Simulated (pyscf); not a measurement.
Elementary routes open to Cl–GaH₂ (SMILES [Cl][GaH2]) + HO–SiH₃ (SMILES O[SiH3]) in the gas phase (singlet surface):
A. HO–GaH–Cl (SMILES [OH][GaH][Cl]) + SiH₄ (SMILES [SiH4]) (Ga–H, O–Si broken; Ga–O, H–Si formed)
B. H₃Si–O–GaH–Cl (SMILES [SiH3][O][GaH][Cl]) + H₂ (SMILES [H][H]) (Ga–H, H–O broken; Ga–O, H–H formed)
C. HO–SiH₂–GaH–Cl (SMILES O[SiH2][GaH][Cl]) + H₂ (SMILES [H][H]) (Ga–H, H–Si broken; Ga–Si, H–H formed)

PySCF, gas phase, ωB97X-D3(BJ)/def2-SVP geometries.

**Question.** Rank the routes by free-energy barrier at 600 K, lowest first, for ωB97M-D3(BJ)/def2-TZVP energies (ideal gas, 1 atm, RRHO with modes under 100 cm⁻¹ raised to 100, one conformer, R ln 2 for chiral ones without a mode under 150 cm⁻¹).

**Answer.** B (32.5 kcal/mol), A (33.9 kcal/mol), C (63.0 kcal/mol)

Route B is the fastest of these, ahead of the next by 1.4 kcal/mol. The most stable products are those of B (ΔG = -10.9 kcal/mol), so kinetics and thermodynamics agree. At 1200 K B is still the fastest. A: On the reactant side the descent ends in an adduct with a Ga–O contact, 18.7 kcal/mol under the separated species and 22.2 kcal/mol under the saddle at ωB97X-D3(BJ)/def2-TZVP. On the product side the descent ends in a complex, 5.7 kcal/mol under the separated species and 6.1 kcal/mol under the saddle at ωB97X-D3(BJ)/def2-TZVP. B: On the reactant side the descent ends in an adduct with a Ga–O contact, 18.4 kcal/mol under the separated species and 26.2 kcal/mol under the saddle at ωB97X-D3(BJ)/def2-TZVP. C: On the reactant side the descent ends in an adduct with a Ga–O contact (not fully relaxed), 18.2 kcal/mol under the separated species and 57.8 kcal/mol under the saddle at ωB97X-D3(BJ)/def2-TZVP. Only these routes are compared; each barrier is that of the saddle found, and lower ones may exist. Elements up to Kr have no core potential and no relativistic terms here.
